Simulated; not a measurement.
# C₄H₆FN: an energy map over two coordinates, part 2 of 2

Aim: map the energy of C4H6FN, SMILES C=C=C(F)CN over two coordinates, and find its wells, ridges and stiffness.

RKS PBE0-D4/def2-SVP. The steps go on from the part before.

### 4 Point (180°, −0.007 Å)

Input file input.yaml:

```yaml
crystal:
  periodic: [false, false, false]
  atoms:
    - { symbol: C, position_ang: [0.410855, -2.229691, -1.192268] }
    - { symbol: C, position_ang: [-0.169904, -1.196227, -0.657873] }
    - { symbol: C, position_ang: [-0.731815, -0.141448, -0.129544] }
    - { symbol: F, position_ang: [-1.968669, 0.227532, -0.485053] }
    - { symbol: C, position_ang: [-0.098273, 0.759134, 0.884116] }
    - { symbol: "N", position_ang: [0.059801, 2.099313, 0.361686] }
    - { symbol: H, position_ang: [1.000605, -2.144797, -2.113096] }
    - { symbol: H, position_ang: [0.327138, -3.22868, -0.74722] }
    - { symbol: H, position_ang: [-0.781818, 0.804409, 1.750276] }
    - { symbol: H, position_ang: [0.829123, 0.264263, 1.236879] }
    - { symbol: H, position_ang: [0.802044, 2.126756, -0.334046] }
    - { symbol: H, position_ang: [0.316598, 2.746686, 1.102221] }
basis:
  gaussian: { orbitals: def2-SVP }
hamiltonian:
  xc: pbe0
  dispersion: d4
output:
  forces: true
```

Run with:

```
> dft run input.yaml --threads 1 --pin off --max-ram 2560MiB --backend cpu --events-out ev --progress --plain --runs-dir out
```

Standard output, shortened:

```text
Warning: RAYON_NUM_THREADS=1 ignored (pool sized by the plan → 1); use --threads N
[...]
Functional definition: PBE0
[...]
1166 factors; integrals over basis functions are off by at most 1.4e-3 eV
[...]
mean field -8434.69634559 eV, -309.9693734580 hartree, gradient 4.5e-5 eV, S^2 0.000000; 0 other end points of the search recorded, 0 dependent functions left out
[...]
reference -8434.69637205 eV, -309.9693744303 hartree; 23, 23 occupied and 91, 91 virtual orbitals, 1166 factors
Total energy: -8434.87596647 eV, -309.9759744036 hartree
Atom 0 at     0.410855    -2.229691    -1.192268 Å, force     0.203567    -0.405194    -0.145693 eV/Å
Atom 1 at    -0.169904    -1.196227    -0.657873 Å, force    -0.039701     0.035153    -0.085835 eV/Å
Atom 2 at    -0.731815    -0.141448    -0.129544 Å, force    -0.144777     0.373190     0.213370 eV/Å
Atom 3 at    -1.968669     0.227532    -0.485053 Å, force    -0.030755     0.005841     0.005856 eV/Å
Atom 4 at    -0.098273     0.759134     0.884116 Å, force    -0.017664     0.004473     0.016009 eV/Å
Atom 5 at     0.059801     2.099313     0.361686 Å, force     0.001215    -0.002328    -0.001606 eV/Å
Atom 6 at     1.000605    -2.144797    -2.113096 Å, force     0.008649    -0.004306     0.000233 eV/Å
Atom 7 at     0.327138    -3.228680    -0.747220 Å, force     0.014553    -0.009909    -0.007061 eV/Å
Atom 8 at    -0.781818     0.804409     1.750276 Å, force     0.003770     0.003024     0.003551 eV/Å
Atom 9 at     0.829123     0.264263     1.236879 Å, force     0.001781    -0.000246     0.001330 eV/Å
Atom 10 at     0.802044     2.126756    -0.334046 Å, force    -0.000543     0.000873     0.000104 eV/Å
Atom 11 at     0.316598     2.746686     1.102221 Å, force    -0.000097    -0.000572    -0.000259 eV/Å
Dipole moment:     0.538646    -0.051440     0.211822 e Å
```

It took 4.8 s on 1 thread of Arm Neoverse V2, shared host; peak memory 0.22 GiB.

That is 0.44 kJ/mol from the zero.

### 5 The run at (180°, −0.052 Å)

Input file input.yaml:

```yaml
crystal:
  periodic: [false, false, false]
  atoms:
    - { symbol: C, position_ang: [0.390757, -2.193927, -1.173775] }
    - { symbol: C, position_ang: [-0.169904, -1.196227, -0.657873] }
    - { symbol: C, position_ang: [-0.712463, -0.177773, -0.147739] }
    - { symbol: F, position_ang: [-1.949317, 0.191207, -0.503248] }
    - { symbol: C, position_ang: [-0.078922, 0.722809, 0.865921] }
    - { symbol: "N", position_ang: [0.079152, 2.062989, 0.343492] }
    - { symbol: H, position_ang: [0.980507, -2.109033, -2.094603] }
    - { symbol: H, position_ang: [0.30704, -3.192916, -0.728726] }
    - { symbol: H, position_ang: [-0.762467, 0.768084, 1.732082] }
    - { symbol: H, position_ang: [0.848475, 0.227938, 1.218684] }
    - { symbol: H, position_ang: [0.821395, 2.090432, -0.352241] }
    - { symbol: H, position_ang: [0.33595, 2.710361, 1.084026] }
basis:
  gaussian: { orbitals: def2-SVP }
hamiltonian:
  xc: pbe0
  dispersion: d4
output:
  forces: true
```

Run with:

```
> dft run input.yaml --threads 1 --pin off --max-ram 2560MiB --backend cpu --events-out ev --progress --plain --runs-dir out
```

Standard output, shortened:

```text
Warning: RAYON_NUM_THREADS=1 ignored (pool sized by the plan → 1); use --threads N
[...]
[... 1 set-up line as earlier in the session ...]
[...]
1167 factors; integrals over basis functions are off by at most 1.2e-3 eV
[...]
mean field -8434.49139445 eV, -309.9618416424 hartree, gradient 5.7e-5 eV, S^2 0.000000; 0 other end points of the search recorded, 0 dependent functions left out
[...]
reference -8434.49142069 eV, -309.9618426067 hartree; 23, 23 occupied and 91, 91 virtual orbitals, 1167 factors
Total energy: -8434.67327632 eV, -309.9685256780 hartree
Atom 0 at     0.390757    -2.193927    -1.173775 Å, force     1.791180    -3.234788    -1.598995 eV/Å
Atom 1 at    -0.169904    -1.196227    -0.657873 Å, force    -0.111780     0.067598    -0.027842 eV/Å
Atom 2 at    -0.712463    -0.177773    -0.147739 Å, force    -1.518423     3.099296     1.627069 eV/Å
Atom 3 at    -1.949317     0.191207    -0.503248 Å, force    -0.220114     0.125090     0.004047 eV/Å
Atom 4 at    -0.078922     0.722809     0.865921 Å, force    -0.056246     0.069552     0.054240 eV/Å
Atom 5 at     0.079152     2.062989     0.343492 Å, force     0.006411    -0.005145     0.005623 eV/Å
Atom 6 at     0.980507    -2.109033    -2.094603 Å, force     0.035837    -0.075864    -0.020564 eV/Å
Atom 7 at     0.307040    -3.192916    -0.728726 Å, force     0.053482    -0.063842    -0.052415 eV/Å
Atom 8 at    -0.762467     0.768084     1.732082 Å, force     0.009363     0.006186     0.005754 eV/Å
Atom 9 at     0.848475     0.227938     1.218684 Å, force     0.006334     0.005402     0.005286 eV/Å
Atom 10 at     0.821395     2.090432    -0.352241 Å, force     0.000747     0.004668     0.001532 eV/Å
Atom 11 at     0.335950     2.710361     1.084026 Å, force     0.003209     0.001848    -0.003733 eV/Å
Dipole moment:     0.543873    -0.062404     0.206403 e Å
```

It took 5.1 s on 1 thread of Arm Neoverse V2, shared host; peak memory 0.22 GiB.

On the map this point reads 20 kJ/mol.

### 6 Point (180°, 0.039 Å)

Input file input.yaml:

```yaml
crystal:
  periodic: [false, false, false]
  atoms:
    - { symbol: C, position_ang: [0.431399, -2.26625, -1.211172] }
    - { symbol: C, position_ang: [-0.169904, -1.196227, -0.657873] }
    - { symbol: C, position_ang: [-0.751596, -0.104316, -0.110945] }
    - { symbol: F, position_ang: [-1.98845, 0.264664, -0.466454] }
    - { symbol: C, position_ang: [-0.118054, 0.796266, 0.902715] }
    - { symbol: "N", position_ang: [0.04002, 2.136445, 0.380285] }
    - { symbol: H, position_ang: [1.021149, -2.181356, -2.132] }
    - { symbol: H, position_ang: [0.347682, -3.265239, -0.766124] }
    - { symbol: H, position_ang: [-0.801599, 0.841541, 1.768875] }
    - { symbol: H, position_ang: [0.809342, 0.301395, 1.255478] }
    - { symbol: H, position_ang: [0.782263, 2.163888, -0.315447] }
    - { symbol: H, position_ang: [0.296817, 2.783818, 1.12082] }
basis:
  gaussian: { orbitals: def2-SVP }
hamiltonian:
  xc: pbe0
  dispersion: d4
output:
  forces: true
```

Run with:

```
> dft run input.yaml --threads 1 --pin off --max-ram 2560MiB --backend cpu --events-out ev --progress --plain --runs-dir out
```

Standard output, shortened:

```text
Warning: RAYON_NUM_THREADS=1 ignored (pool sized by the plan → 1); use --threads N
[...]
[... 1 set-up line as earlier in the session ...]
[...]
1169 factors; integrals over basis functions are off by at most 1.3e-3 eV
[...]
mean field -8434.60416921 eV, -309.9659860386 hartree, gradient 3.9e-5 eV, S^2 0.000000; 0 other end points of the search recorded, 0 dependent functions left out
[...]
reference -8434.60419588 eV, -309.9659870185 hartree; 23, 23 occupied and 91, 91 virtual orbitals, 1169 factors
Total energy: -8434.78149115 eV, -309.9725024997 hartree
Atom 0 at     0.431399    -2.266250    -1.211172 Å, force    -1.040696     1.808606     0.989469 eV/Å
Atom 1 at    -0.169904    -1.196227    -0.657873 Å, force     0.017287     0.013185    -0.127814 eV/Å
Atom 2 at    -0.751596    -0.104316    -0.110945 Å, force     0.903495    -1.750499    -0.899362 eV/Å
Atom 3 at    -1.988450     0.264664    -0.466454 Å, force     0.155272    -0.113024     0.006491 eV/Å
Atom 4 at    -0.118054     0.796266     0.902715 Å, force     0.023311    -0.059353    -0.020549 eV/Å
Atom 5 at     0.040020     2.136445     0.380285 Å, force    -0.003743    -0.000465    -0.009289 eV/Å
Atom 6 at     1.021149    -2.181356    -2.132000 Å, force    -0.019032     0.068980     0.021082 eV/Å
Atom 7 at     0.347682    -3.265239    -0.766124 Å, force    -0.025512     0.044713     0.039446 eV/Å
Atom 8 at    -0.801599     0.841541     1.768875 Å, force    -0.002126    -0.000317     0.001441 eV/Å
Atom 9 at     0.809342     0.301395     1.255478 Å, force    -0.002919    -0.006139    -0.003033 eV/Å
Atom 10 at     0.782263     2.163888    -0.315447 Å, force    -0.001766    -0.002827    -0.001322 eV/Å
Atom 11 at     0.296817     2.783818     1.120820 Å, force    -0.003570    -0.002858     0.003440 eV/Å
Dipole moment:     0.532881    -0.039268     0.217779 e Å
```

Run time: 4.9 s. Hardware: 1 thread of Arm Neoverse V2, shared host; peak memory 0.22 GiB.

On the map this point reads 10 kJ/mol.

### 7 Energy over the grid

81 points were computed. Energies in kJ/mol, from the relaxed molecule at the same level:

```tsv
change of the bonds C2–C1, C2–C3, all alike (Å) ↓, angle C1–C2–C3 (carried through 180) (°) →	140	150	160	170	180	190	200	210	220
0.223	234	228	225	223	223	225	227	231	238
0.177	169	160	155	153	152	154	158	164	174
0.131	114	102	95	91	90	93	98	107	120
0.085	73	57	48	42	41	44	51	62	78
0.039	49	30	18	11	10	13	22	35	55
−0.007	49	26	11	2	0	5	15	31	55
−0.052	77	51	33	22	20	25	37	56	84
−0.098	144	114	92	80	77	83	97	119	151
−0.144	260	225	201	187	183	189	205	231	266
```

On the same grid, dipole moment (D):

| change of the bonds C2–C1, C2–C3, all alike (Å) ↓, angle C1–C2–C3 (carried through 180) (°) → | 140 | 150 | 160 | 170 | 180 | 190 | 200 | 210 | 220 |
| --- | --- | --- | --- | --- | --- | --- | --- | --- | --- |
| 0.223 | 3.24 | 3.09 | 2.96 | 2.83 | 2.70 | 2.58 | 2.46 | 2.36 | 2.30 |
| 0.177 | 3.22 | 3.09 | 2.96 | 2.84 | 2.72 | 2.60 | 2.47 | 2.36 | 2.29 |
| 0.131 | 3.20 | 3.08 | 2.96 | 2.85 | 2.73 | 2.61 | 2.49 | 2.37 | 2.29 |
| 0.085 | 3.18 | 3.07 | 2.97 | 2.86 | 2.75 | 2.63 | 2.51 | 2.39 | 2.30 |
| 0.039 | 3.16 | 3.07 | 2.98 | 2.88 | 2.77 | 2.66 | 2.53 | 2.41 | 2.31 |
| −0.007 | 3.14 | 3.06 | 2.98 | 2.89 | 2.79 | 2.68 | 2.56 | 2.43 | 2.33 |
| −0.052 | 3.12 | 3.06 | 2.99 | 2.91 | 2.81 | 2.70 | 2.58 | 2.45 | 2.35 |
| −0.098 | 3.10 | 3.06 | 3.00 | 2.92 | 2.83 | 2.72 | 2.60 | 2.48 | 2.37 |
| −0.144 | 3.07 | 3.05 | 3.00 | 2.93 | 2.85 | 2.74 | 2.63 | 2.51 | 2.40 |

### 8 Summary of results

This closing draws on all 2 parts.

| quantity | value |
| --- | --- |
| lowest point | (180°, −0.007 Å), 0.44 kJ/mol |
| highest computed point | (220°, −0.144 Å), 266 kJ/mol above the lowest |
| dipole moment (D) | 2.29 at (220°, 0.131 Å) to 3.24 at (140°, 0.223 Å); 2.79 at the lowest point |
| time for the whole task | 9.3 min on 1 thread, shared host |

The lowest computed point is at (180°, −0.007 Å), 0.44 kJ/mol from the relaxed molecule at the same level. The grid is coarse, so the lowest point of the scanned range may lie between grid points; coordinates that were held can hide deeper minima. No other kind of well shows on this grid. The highest computed point, (220°, −0.144 Å), lies 266 kJ/mol above the lowest. Round the minimum the two coordinates are nearly uncoupled.
